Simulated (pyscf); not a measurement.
H₃Si–N=N–SiH₃ (SMILES [SiH3]N=N[SiH3]) + H₂ (SMILES [H][H]) → H₃Si–NH–NH–SiH₃ (SMILES [SiH3]NN[SiH3]), an addition across a multiple bond or ene-type step (singlet surface; H–H broken, H–N, H–N formed). H₃Si–N=N–SiH₃ is taken as its cis isomer. Single points on ωB97X-D3(BJ)/def2-SVP structures (PySCF, gas phase). Energies in kcal/mol from the separated reactants.

AM1 to PM7: differences of heats of formation from MOPAC, which are fitted to 298 K values and so differ in kind from electronic energies by zero-point and thermal terms. 

### Question
Quick PM3 single points give ΔE‡ = 117.7 kcal/mol and ΔE = +11.5 kcal/mol. What does ωB97M-D3(BJ)/def2-TZVP give, and how far is the quick result from it?

### Answer
ωB97M-D3(BJ)/def2-TZVP gives ΔE‡ = 68.6 kcal/mol and ΔE = -57.8 kcal/mol. PM3 lies 49.1 kcal/mol over it in the barrier and 69.3 kcal/mol over it in the reaction energy, so on this step it does not hold to within 3.0 kcal/mol. ωB97M-D3(BJ)/def2-TZVP has limits of its own. H₃Si–NH–NH–SiH₃ lies 60.4 kcal/mol over its isomer H₂N–SiH₂–NH–SiH₃ (electronic energy, ωB97M-D3(BJ)/def2-TZVP). One saddle was located; it need not be the lowest between these sides. 2 of the closed-shell references are unstable towards spin polarisation; treat their single-reference values with care.
